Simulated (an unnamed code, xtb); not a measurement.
Pulling on the F1–F2 bond in F2 (multiplicity 1 held). Energies count from the point at 1.396 Å.


R- and RO- levels are restricted; in cc, def2 and unpolarised 6-31G sets they are followed outwards from rest. U- levels take the lowest unrestricted solution at each point, which mixes spins at long bonds. Active spaces are followed from rest. Left out are points that failed, MP2 points that dive below the minimum, coupled-cluster points behind a jump of the amplitudes or a sharp parting from full CI or MRCI, small-basis points behind a change of solution, and semi-empirical points at long bonds. Levels need not reach the same state.

Frozen-core correlation.

Run with the unnamed code (Gaussian basis) for Hartree–Fock, density functionals and correlated methods; xtb for the GFN methods. Values without a source in brackets are computed. The GFN methods have no spin term and hold the electronic entropy of 300 K.

Energies in kcal/mol.

```tsv
R (Å)	GFN2-xTB	U-HF/cc-pVDZ	U-MP2/cc-pVDZ	U-CCSD(T)/cc-pVDZ	R-CCSDT/cc-pVDZ	FIC-MRCISD+Q on CASSCF(14,8)/cc-pVDZ
1.117	34.4	52.3	44.9	69.2	69.9	69.8
1.257	6.1	8.7	-8.4	15.2	15.8	15.8
1.396	0.0	0.0	0.0	0.0	0.0	0.0
1.536	2.7	-11.9	11.9	1.2	0.2	-0.1
1.676	8.8	-21.9	11.6	9.0	5.9	5.1
1.885	20.4	-30.2	9.1	20.5	15.3	13.7
2.095	31.5	-33.4	7.9	24.4	21.7	19.6
2.444	43.8	-35.2	7.3	25.2	26.1	23.8
2.793	48.6	-35.8	7.0	25.1	26.9	24.9
3.212	left out	-35.7	7.3	25.3	27.0	25.1
3.770	49.6	-35.6	7.4	25.4	26.8	25.2
4.469	49.6	-35.5	7.4	25.5	26.7	25.3
5.586	49.7	-35.5	7.4	25.5	26.7	25.3
```

Doubts at one or more of the structures used: a spin-contaminated determinant (U-HF/cc-pVDZ, U-MP2/cc-pVDZ, U-CCSD(T)/cc-pVDZ); T1 above 0.05 (U-CCSD(T)/cc-pVDZ); the program's own flag: other amplitudes (U-CCSD(T)/cc-pVDZ); a restricted determinant that unrestricted orbitals would lower (R-CCSDT/cc-pVDZ); other coupled-cluster roots lie near (R-CCSDT/cc-pVDZ).

The unnamed code is a quantum-chemistry and plane-wave program.
